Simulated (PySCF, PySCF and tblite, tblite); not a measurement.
# 2-methyl-1,3-dioxolane (C₄H₈O₂): a scan of pseudorotation

How do energy and shieldings of 2-methyl-1,3-dioxolane (C₄H₈O₂) (`CC1OCCO1`) change along pseudorotation?

Programs: PySCF 2.14.0 with density-fitted response routines of our own, and tblite 0.8.0. All values are computed, except where a source is named. Atoms count from 0 throughout.

## 1. The starting structure

14 atoms, charge 0, multiplicity 1; geometry from: force field or distance geometry start.

Bonds of the start (Å): C0–C1 1.52, C0–H6 1.09, C0–H7 1.09, C0–H8 1.09, C1–H9 1.11, C1–O2 1.43, C1–O5 1.43, C3–C4 1.49, C3–H10 1.09, C3–H11 1.11, C4–H12 1.10, C4–H13 1.11, C4–O5 1.42, O2–C3 1.44.

## 2. GFN2-xTB relaxation, start minimum

What the job is given:

```
{"job": {"xc": "GFN2-xTB", "basis": "xTB", "kind": "relax"}, "charge": 0, "multiplicity": 1}
C      1.930700     0.157700    -0.089400
C      0.598200    -0.082600     0.608100
O     -0.046200    -1.213200     0.020000
C     -1.416600    -0.789200    -0.105100
C     -1.305000     0.683100    -0.323600
O     -0.233900     1.076300     0.519500
H      2.441400     1.025400     0.339000
H      1.763700     0.379600    -1.146200
H      2.574000    -0.723300    -0.028000
H      0.768200    -0.304400     1.682500
H     -1.920000    -1.330400    -0.910600
H     -1.923900    -1.022100     0.851900
H     -2.220500     1.235700    -0.073500
H     -1.010700     0.907000    -1.366600
```

Started as:

```console
$ OMP_NUM_THREADS=1 python ens_run.py task.json out
```

This one command runs the whole study; its stages follow in the order run.

The log of the run:

```text
step      E/eV     max force
  0    -565.22425    1.475
  1    -565.28946    0.521
  2    -565.30180    0.269
  3    -565.30998    0.240
  4    -565.31584    0.228
  5    -565.31958    0.155
  6    -565.32195    0.116
  7    -565.32367    0.150
  8    -565.32503    0.137
  9    -565.32596    0.081
 10    -565.32657    0.065
 11    -565.32709    0.067
 12    -565.32774    0.064
 13    -565.32852    0.072
 14    -565.32931    0.078
 15    -565.33001    0.068
 16    -565.33070    0.062
 17    -565.33146    0.068
 18    -565.33223    0.081
 19    -565.33286    0.061
 20    -565.33331    0.049
 21    -565.33360    0.039
 22    -565.33378    0.028
 23    -565.33390    0.028
 24    -565.33403    0.034
 25    -565.33422    0.037
 26    -565.33443    0.033
 27    -565.33458    0.025
 28    -565.33466    0.018
 29    -565.33469    0.016
 30    -565.33472    0.011
 31    -565.33473    0.007
 32    -565.33474    0.007
 33    -565.33474    0.005
 34    -565.33475    0.005
 35    -565.33475    0.003
 36    -565.33475    0.004
 37    -565.33475    0.003
 38    -565.33476    0.004
 39    -565.33476    0.005
 40    -565.33476    0.005
 41    -565.33477    0.007
 42    -565.33477    0.008
 43    -565.33478    0.007
 44    -565.33479    0.007
 45    -565.33479    0.010
 46    -565.33480    0.011
 47    -565.33482    0.012
 48    -565.33484    0.014
 49    -565.33487    0.012
 50    -565.33490    0.012
 51    -565.33492    0.015
 52    -565.33495    0.012
 53    -565.33496    0.008
 54    -565.33497    0.006
 55    -565.33497    0.005
 56    -565.33497    0.004
 57    -565.33498    0.004
 58    -565.33498    0.004
 59    -565.33498    0.005
 60    -565.33498    0.007
 61    -565.33499    0.008
 62    -565.33501    0.011
 63    -565.33502    0.012
 64    -565.33504    0.013
 65    -565.33507    0.018
 66    -565.33514    0.029
 67    -565.33526    0.049
 68    -565.33546    0.055
 69    -565.33575    0.041
 70    -565.33591    0.029
 71    -565.33562    0.065
 72    -565.33605    0.024
 73    -565.33611    0.022
 74    -565.33647    0.045
 75    -565.33656    0.022
 76    -565.33666    0.022
 77    -565.33703    0.031
 78    -565.33727    0.057
 79    -565.33748    0.049
 80    -565.33778    0.058
 81    -565.33816    0.075
 82    -565.33847    0.036
 83    -565.33861    0.124
 84    -565.33906    0.073
 85    -565.33969    0.060
 86    -565.33006    0.632
 87    -565.34036    0.050
 88    -565.34082    0.058
 89    -565.34198    0.086
 90    -565.32553    0.761
 91    -565.34271    0.063
 92    -565.34325    0.066
 93    -565.33481    0.559
 94    -565.34439    0.048
 95    -565.34519    0.051
 96    -565.33524    0.553
 97    -565.34623    0.041
 98    -565.34690    0.047
 99    -565.34466    0.328
100    -565.34805    0.050
101    -565.34855    0.060
102    -565.34908    0.137
103    -565.34952    0.074
104    -565.34987    0.042
105    -565.35045    0.028
106    -565.35066    0.028
107    -565.35077    0.025
108    -565.35089    0.018
109    -565.35094    0.014
110    -565.35098    0.014
111    -565.35099    0.010
112    -565.35100    0.006
113    -565.35100    0.004
114    -565.35101    0.004
115    -565.35101    0.003
```

Gain 0.127 eV; displacement 0.47 Å root mean square.

## 3. Relaxed scan, pseudorotation

What the job is given:

```
{"job": {"xc": "GFN2-xTB", "basis": "xTB", "coordinate": [["phase", [1, 2, 3, 4, 5], 1]], "kind": "drive"}, "charge": 0, "multiplicity": 1}
C      1.743183     0.025208    -0.214027
C      0.612573     0.023082     0.818880
O     -0.205523    -1.115639     0.713143
C     -1.241121    -0.796033    -0.192146
C     -1.266663     0.748320    -0.216798
O     -0.242137     1.130604     0.676769
H      2.339018     0.924614    -0.090205
H      1.335997     0.003565    -1.221717
H      2.366990    -0.850813    -0.063518
H      1.030346     0.046394     1.833172
H     -1.031204    -1.210953    -1.185794
H     -2.166112    -1.231220     0.190637
H     -2.205596     1.164732     0.152979
H     -1.070429     1.137666    -1.223541
```

The log of the run:

```text
point  coordinate     E/eV
  0    -72.000     -565.34743
  1    -54.000     -565.34144
  2    -36.000     -565.33769
  3    -18.000     -565.33570
  4     -0.000     -565.33442
  5     18.000     -565.33417
  6     36.000     -565.33557
  7     54.000     -565.33808
  8     72.000     -565.34050
  9     90.000     -565.34072
 10    108.000     -565.34068
 11    126.000     -565.33781
 12    144.000     -565.33540
 13    162.000     -565.33397
 14    180.000     -565.33460
 15    198.000     -565.33624
 16    216.000     -565.33794
 17    234.000     -565.34111
 18    252.000     -565.34730
 19    270.000     -565.35075
```

The highest point is number 13, 0.3 kcal/mol above the first.

## 4. Shieldings, coordinate held at 0: PBE0/pcSseg-1

What the job is given:

```
{"job": {"kind": "nmr", "xc": "PBE0", "basis": "pcSseg-1", "every": 2, "pop": false}, "charge": 0, "multiplicity": 1}
C      1.943105    -0.085761    -0.113263
C      0.616489     0.099259     0.617004
O     -0.200236    -1.051850     0.539906
C     -1.292487    -0.751677    -0.300767
C     -1.430290     0.763278    -0.138752
O     -0.095105     1.176831     0.048146
H      2.549409     0.805259     0.014296
H      1.759900    -0.244849    -1.172677
H      2.460166    -0.946977     0.298512
H      0.803435     0.290383     1.689474
H     -1.063204    -1.017553    -1.341892
H     -2.158023    -1.316510     0.044466
H     -2.034982     1.008877     0.745314
H     -1.830127     1.269639    -1.016730
```

The log of the run:

```text
coarse grid: 11480 points
cycle   1  E = -307.1294670531  dE =  8.619e-01  |g| = 7.360e-01  |ddm| = 3.168e+00
cycle   2  E = -307.0481940566  dE =  8.127e-02  |g| = 1.012e+00  |ddm| = 1.221e+00
cycle   3  E = -307.2267787134  dE = -1.786e-01  |g| = 7.775e-02  |ddm| = 7.611e-01
cycle   4  E = -307.2277885461  dE = -1.010e-03  |g| = 2.859e-02  |ddm| = 6.079e-02
cycle   5  E = -307.2279741423  dE = -1.856e-04  |g| = 5.416e-03  |ddm| = 2.370e-02
cycle   6  E = -307.2279802567  dE = -6.114e-06  |g| = 7.511e-04  |ddm| = 4.107e-03
final grid: 110224 points
cycle   7  E = -307.2866109047  dE = -2.210e-05  |g| = 1.408e-02  |ddm| = 2.240e-02
cycle   8  E = -307.2865743601  dE =  3.654e-05  |g| = 2.027e-02  |ddm| = 1.927e-02
cycle   9  E = -307.2866458692  dE = -7.151e-05  |g| = 9.265e-04  |ddm| = 1.186e-02
cycle  10  E = -307.2866460591  dE = -1.899e-07  |g| = 1.480e-04  |ddm| = 9.006e-04
cycle  11  E = -307.2866460639  dE = -4.827e-09  |g| = 2.197e-05  |ddm| = 1.334e-04
cycle  12  E = -307.2866460640  dE = -8.401e-11  |g| = 7.736e-06  |ddm| = 2.396e-05
converged SCF energy = -307.2866460640

GIAO shielding tensors (ppm)
atom      isotropic    diamagn.    paramagn.     s11        s22        s33       span
  0 C      162.238     248.400     -86.162    146.765    153.713    186.237     39.473
  1 C       77.288     242.564    -165.276     42.755     79.146    109.963     67.208
  2 O      254.679     398.781    -144.101    160.540    260.622    342.876    182.337
  3 C      118.900     246.847    -127.948     84.561    109.386    162.752     78.191
  4 C      116.618     246.522    -129.904     79.207    108.231    162.416     83.209
  5 O      249.727     399.044    -149.317    161.613    260.475    327.093    165.480
  6 H       30.465      29.261       1.204     26.534     28.422     36.439      9.905
  7 H       30.550      30.487       0.063     26.901     29.554     35.194      8.293
  8 H       30.470      29.236       1.234     26.398     28.281     36.731     10.332
  9 H       26.031      30.087      -4.056     23.263     24.143     30.686      7.423
 10 H       27.741      30.412      -2.671     23.238     25.699     34.286     11.047
 11 H       27.634      28.955      -1.321     23.913     25.558     33.433      9.520
 12 H       27.762      29.440      -1.678     22.738     25.740     34.808     12.070
 13 H       27.536      29.156      -1.620     23.909     25.506     33.194      9.285
```

Run time: 24 s. Hardware: 1 thread of Intel Xeon at 2.70GHz, shared host; peak memory 0.69 GiB.

In short: HOMO -7.24 eV, LUMO 1.52 eV; dipole 1.17 D.

## 5. Shieldings, coordinate held at 72: PBE0/pcSseg-1

What the job is given:

```
{"job": {"kind": "nmr", "xc": "PBE0", "basis": "pcSseg-1", "every": 2, "pop": false}, "charge": 0, "multiplicity": 1}
C      2.075078    -0.023415     0.003771
C      0.616153     0.014169     0.415338
O     -0.064328    -1.135287    -0.038031
C     -1.409657    -0.769381    -0.267362
C     -1.407730     0.772445    -0.174155
O     -0.040919     1.108801    -0.166839
H      2.561013     0.891654     0.327150
H      2.137994    -0.105461    -1.077171
H      2.555826    -0.882350     0.460847
H      0.526261     0.073820     1.522712
H     -1.698810    -1.132630    -1.257003
H     -2.062195    -1.218675     0.489621
H     -1.890373     1.105343     0.755337
H     -1.876384     1.263770    -1.026178
```

The log of the run:

```text
coarse grid: 11480 points
cycle   1  E = -307.1304872804  dE =  8.704e-01  |g| = 7.395e-01  |ddm| = 3.163e+00
cycle   2  E = -307.0408859989  dE =  8.960e-02  |g| = 1.035e+00  |ddm| = 1.285e+00
cycle   3  E = -307.2288224427  dE = -1.879e-01  |g| = 7.556e-02  |ddm| = 8.140e-01
cycle   4  E = -307.2297765319  dE = -9.541e-04  |g| = 2.802e-02  |ddm| = 5.925e-02
cycle   5  E = -307.2299541520  dE = -1.776e-04  |g| = 5.299e-03  |ddm| = 2.302e-02
cycle   6  E = -307.2299599702  dE = -5.818e-06  |g| = 7.853e-04  |ddm| = 3.912e-03
final grid: 110224 points
cycle   7  E = -307.2877830119  dE = -2.166e-05  |g| = 1.355e-02  |ddm| = 2.204e-02
cycle   8  E = -307.2877501571  dE =  3.285e-05  |g| = 1.938e-02  |ddm| = 1.871e-02
cycle   9  E = -307.2878155656  dE = -6.541e-05  |g| = 1.020e-03  |ddm| = 1.157e-02
cycle  10  E = -307.2878158007  dE = -2.351e-07  |g| = 1.271e-04  |ddm| = 9.676e-04
cycle  11  E = -307.2878158042  dE = -3.525e-09  |g| = 2.557e-05  |ddm| = 1.141e-04
cycle  12  E = -307.2878158043  dE = -1.033e-10  |g| = 1.200e-05  |ddm| = 2.765e-05
converged SCF energy = -307.2878158043

GIAO shielding tensors (ppm)
atom      isotropic    diamagn.    paramagn.     s11        s22        s33       span
  0 C      164.498     247.561     -83.063    149.597    156.043    187.854     38.257
  1 C       79.181     243.951    -164.770     40.370     87.581    109.593     69.222
  2 O      244.998     399.407    -154.409    147.873    254.936    332.186    184.313
  3 C      118.895     245.707    -126.812     82.025    106.113    168.548     86.524
  4 C      118.322     246.777    -128.455     79.150    105.988    169.828     90.678
  5 O      234.552     399.213    -164.661    149.528    244.819    309.307    159.779
  6 H       30.275      28.885       1.390     26.133     28.167     36.526     10.393
  7 H       30.454      29.746       0.708     27.063     28.678     35.620      8.556
  8 H       30.257      28.809       1.448     26.166     28.114     36.490     10.324
  9 H       26.628      30.834      -4.206     23.894     24.526     31.464      7.570
 10 H       27.593      29.424      -1.830     23.311     25.451     34.018     10.707
 11 H       27.721      29.237      -1.516     23.726     25.656     33.782     10.056
 12 H       27.758      29.720      -1.962     23.097     26.069     34.109     11.012
 13 H       27.507      29.227      -1.719     23.887     25.257     33.377      9.491
```

It took 22 s on 1 thread of Intel Xeon at 2.70GHz, shared host; peak memory 0.7 GiB.

This run: HOMO -7.46 eV, LUMO 1.48 eV; dipole 1.30 D.

## 6. Shieldings, coordinate held at 144: PBE0/pcSseg-1

What the job is given:

```
{"job": {"kind": "nmr", "xc": "PBE0", "basis": "pcSseg-1", "every": 2, "pop": false}, "charge": 0, "multiplicity": 1}
C      2.029529     0.037534    -0.039745
C      0.614605    -0.098328     0.499210
O     -0.071893    -1.113340    -0.182884
C     -1.430619    -0.745084    -0.176250
C     -1.367051     0.785354    -0.262960
O     -0.120849     1.101691     0.324366
H      2.519969     0.869529     0.454824
H      1.991911     0.221905    -1.109492
H      2.577677    -0.879982     0.148229
H      0.641689    -0.322411     1.586296
H     -1.918753    -1.215965    -1.028224
H     -1.913792    -1.066028     0.757727
H     -2.164501     1.283213     0.293004
H     -1.378729     1.125800    -1.305936
```

The log of the run:

```text
coarse grid: 11480 points
cycle   1  E = -307.1297132364  dE =  8.651e-01  |g| = 7.385e-01  |ddm| = 3.165e+00
cycle   2  E = -307.0445085642  dE =  8.520e-02  |g| = 1.024e+00  |ddm| = 1.250e+00
cycle   3  E = -307.2277357394  dE = -1.832e-01  |g| = 7.599e-02  |ddm| = 7.850e-01
cycle   4  E = -307.2286960942  dE = -9.604e-04  |g| = 2.811e-02  |ddm| = 5.921e-02
cycle   5  E = -307.2288751157  dE = -1.790e-04  |g| = 5.362e-03  |ddm| = 2.329e-02
cycle   6  E = -307.2288810802  dE = -5.965e-06  |g| = 8.358e-04  |ddm| = 4.006e-03
final grid: 110224 points
cycle   7  E = -307.2873987890  dE = -2.275e-05  |g| = 1.344e-02  |ddm| = 2.175e-02
cycle   8  E = -307.2873667352  dE =  3.205e-05  |g| = 1.918e-02  |ddm| = 1.858e-02
cycle   9  E = -307.2874310568  dE = -6.432e-05  |g| = 1.015e-03  |ddm| = 1.132e-02
cycle  10  E = -307.2874312864  dE = -2.296e-07  |g| = 1.315e-04  |ddm| = 9.547e-04
cycle  11  E = -307.2874312899  dE = -3.457e-09  |g| = 4.148e-05  |ddm| = 1.248e-04
cycle  12  E = -307.2874312901  dE = -1.924e-10  |g| = 2.556e-05  |ddm| = 4.424e-05
converged SCF energy = -307.2874312901

GIAO shielding tensors (ppm)
atom      isotropic    diamagn.    paramagn.     s11        s22        s33       span
  0 C      162.941     247.961     -85.020    149.382    152.630    186.811     37.428
  1 C       77.710     242.868    -165.157     41.356     81.991    109.785     68.429
  2 O      238.363     399.036    -160.673    162.078    246.278    306.732    144.654
  3 C      116.595     247.187    -130.592     76.663    106.811    166.310     89.647
  4 C      118.326     245.767    -127.441     84.549    105.971    164.458     79.909
  5 O      255.486     399.401    -143.915    150.883    267.375    348.200    197.317
  6 H       30.294      29.019       1.276     26.224     28.273     36.386     10.161
  7 H       30.543      30.095       0.448     27.102     29.032     35.496      8.394
  8 H       30.356      29.033       1.323     26.367     28.173     36.528     10.161
  9 H       26.288      30.471      -4.183     23.300     24.458     31.106      7.806
 10 H       27.478      29.179      -1.702     23.933     25.310     33.190      9.257
 11 H       27.724      29.697      -1.973     22.810     26.011     34.351     11.541
 12 H       27.626      28.878      -1.253     23.819     25.556     33.502      9.683
 13 H       27.682      29.901      -2.219     23.019     25.596     34.430     11.412
```

It took 21 s on 1 thread of Intel Xeon at 2.70GHz, shared host; peak memory 0.78 GiB.

Key values: HOMO -7.27 eV, LUMO 1.52 eV; dipole 1.21 D.

## 7. Shieldings, coordinate held at 216: PBE0/pcSseg-1

What the job is given:

```
{"job": {"kind": "nmr", "xc": "PBE0", "basis": "pcSseg-1", "every": 2, "pop": false}, "charge": 0, "multiplicity": 1}
C      1.845478     0.068865    -0.162543
C      0.613703    -0.117538     0.725463
O     -0.149651    -1.223508     0.281618
C     -1.395221    -0.755847    -0.195393
C     -1.225858     0.767976    -0.241842
O     -0.230274     1.005212     0.727403
H      2.431616     0.906607     0.203733
H      1.541176     0.261368    -1.188201
H      2.441976    -0.837847    -0.135320
H      0.929338    -0.290593     1.765826
H     -1.595496    -1.196831    -1.174586
H     -2.186025    -1.047516     0.507151
H     -2.121358     1.315940     0.049376
H     -0.895069     1.102556    -1.234543
```

The log of the run:

```text
coarse grid: 11480 points
cycle   1  E = -307.1290512766  dE =  8.590e-01  |g| = 7.362e-01  |ddm| = 3.168e+00
cycle   2  E = -307.0495721084  dE =  7.948e-02  |g| = 1.008e+00  |ddm| = 1.218e+00
cycle   3  E = -307.2263309389  dE = -1.768e-01  |g| = 7.965e-02  |ddm| = 7.563e-01
cycle   4  E = -307.2274021822  dE = -1.071e-03  |g| = 2.921e-02  |ddm| = 6.275e-02
cycle   5  E = -307.2275961884  dE = -1.940e-04  |g| = 5.453e-03  |ddm| = 2.417e-02
cycle   6  E = -307.2276023266  dE = -6.138e-06  |g| = 7.971e-04  |ddm| = 4.218e-03
final grid: 110224 points
cycle   7  E = -307.2857077665  dE = -2.278e-05  |g| = 1.382e-02  |ddm| = 2.268e-02
cycle   8  E = -307.2856725247  dE =  3.524e-05  |g| = 1.985e-02  |ddm| = 1.907e-02
cycle   9  E = -307.2857420653  dE = -6.954e-05  |g| = 9.747e-04  |ddm| = 1.168e-02
cycle  10  E = -307.2857422739  dE = -2.086e-07  |g| = 1.496e-04  |ddm| = 9.456e-04
cycle  11  E = -307.2857422787  dE = -4.728e-09  |g| = 2.873e-05  |ddm| = 1.410e-04
cycle  12  E = -307.2857422788  dE = -1.021e-10  |g| = 1.813e-05  |ddm| = 3.399e-05
converged SCF energy = -307.2857422788

GIAO shielding tensors (ppm)
atom      isotropic    diamagn.    paramagn.     s11        s22        s33       span
  0 C      163.699     248.833     -85.134    142.654    161.156    187.287     44.633
  1 C       77.092     243.137    -166.044     42.456     79.742    109.079     66.623
  2 O      257.473     398.859    -141.386    151.712    268.835    351.871    200.159
  3 C      118.077     245.628    -127.551     82.358    106.532    165.340     82.981
  4 C      119.907     247.323    -127.416     81.699    110.554    167.469     85.770
  5 O      250.421     398.160    -147.739    160.960    255.321    334.982    174.021
  6 H       30.694      29.406       1.288     26.566     28.272     37.245     10.679
  7 H       30.489      30.793      -0.303     26.483     30.050     34.935      8.452
  8 H       30.634      29.495       1.138     26.633     28.732     36.535      9.902
  9 H       25.884      29.821      -3.938     23.370     23.908     30.372      7.002
 10 H       27.540      29.277      -1.737     23.974     25.492     33.153      9.179
 11 H       27.702      29.052      -1.350     22.661     25.616     34.830     12.168
 12 H       27.566      29.000      -1.434     23.985     25.379     33.332      9.347
 13 H       27.624      30.592      -2.968     23.548     25.593     33.730     10.182
```

Wall time 22 s (1 thread of Intel Xeon at 2.70GHz, shared host); peak memory 0.78 GiB.

This run: HOMO -7.26 eV, LUMO 1.41 eV; dipole 1.34 D.

## 8. Shieldings, coordinate held at 288: PBE0/pcSseg-1

What the job is given:

```
{"job": {"kind": "nmr", "xc": "PBE0", "basis": "pcSseg-1", "every": 2, "pop": false}, "charge": 0, "multiplicity": 1}
C      1.761770    -0.020309    -0.208000
C      0.615298     0.053030     0.804727
O     -0.227403    -1.068286     0.751405
C     -1.214106    -0.778876    -0.213689
C     -1.307966     0.760835    -0.198920
O     -0.205864     1.177289     0.583326
H      2.383988     0.863477    -0.105568
H      1.371668    -0.062215    -1.221633
H      2.354880    -0.909338    -0.015363
H      1.020759     0.119242     1.822456
H     -0.916144    -1.151826    -1.202304
H     -2.138289    -1.269391     0.093809
H     -2.221642     1.117695     0.284075
H     -1.243179     1.184794    -1.207396
```

The log of the run:

```text
coarse grid: 11480 points
cycle   1  E = -307.1281209998  dE =  8.607e-01  |g| = 7.360e-01  |ddm| = 3.167e+00
cycle   2  E = -307.0486107619  dE =  7.951e-02  |g| = 1.008e+00  |ddm| = 1.217e+00
cycle   3  E = -307.2252480727  dE = -1.766e-01  |g| = 8.132e-02  |ddm| = 7.563e-01
cycle   4  E = -307.2263800470  dE = -1.132e-03  |g| = 2.967e-02  |ddm| = 6.461e-02
cycle   5  E = -307.2265803427  dE = -2.003e-04  |g| = 5.457e-03  |ddm| = 2.449e-02
cycle   6  E = -307.2265864651  dE = -6.122e-06  |g| = 7.322e-04  |ddm| = 4.275e-03
final grid: 110224 points
cycle   7  E = -307.2851202567  dE = -2.417e-05  |g| = 1.399e-02  |ddm| = 2.426e-02
cycle   8  E = -307.2850827613  dE =  3.750e-05  |g| = 2.028e-02  |ddm| = 1.953e-02
cycle   9  E = -307.2851554172  dE = -7.266e-05  |g| = 9.283e-04  |ddm| = 1.201e-02
cycle  10  E = -307.2851556063  dE = -1.891e-07  |g| = 1.651e-04  |ddm| = 9.283e-04
cycle  11  E = -307.2851556121  dE = -5.783e-09  |g| = 2.647e-05  |ddm| = 1.597e-04
cycle  12  E = -307.2851556122  dE = -1.337e-10  |g| = 6.638e-06  |ddm| = 3.189e-05
converged SCF energy = -307.2851556122

GIAO shielding tensors (ppm)
atom      isotropic    diamagn.    paramagn.     s11        s22        s33       span
  0 C      166.741     248.963     -82.222    141.850    170.354    188.019     46.169
  1 C       77.933     244.143    -166.211     43.681     82.124    107.992     64.311
  2 O      248.027     397.918    -149.891    151.353    257.209    335.519    184.166
  3 C      120.899     247.107    -126.208     82.000    110.207    170.489     88.489
  4 C      120.247     246.002    -125.755     83.382    107.825    169.534     86.152
  5 O      254.645     398.176    -143.530    150.257    263.698    349.982    199.725
  6 H       30.770      29.522       1.248     26.703     28.639     36.969     10.266
  7 H       30.370      30.898      -0.528     25.972     30.254     34.884      8.913
  8 H       30.839      29.530       1.309     26.590     28.503     37.423     10.833
  9 H       25.900      29.738      -3.837     23.249     24.032     30.419      7.170
 10 H       27.596      30.439      -2.843     24.005     25.330     33.451      9.446
 11 H       27.541      28.970      -1.429     23.768     25.374     33.482      9.714
 12 H       27.622      28.893      -1.271     23.054     25.546     34.267     11.212
 13 H       27.604      29.786      -2.181     24.127     25.366     33.321      9.194
```

Wall time 19 s (1 thread of Intel Xeon at 2.70GHz, shared host); peak memory 0.78 GiB.

In short: HOMO -7.38 eV, LUMO 1.31 eV; dipole 1.50 D.

(Part 1 of 3 ends here.)
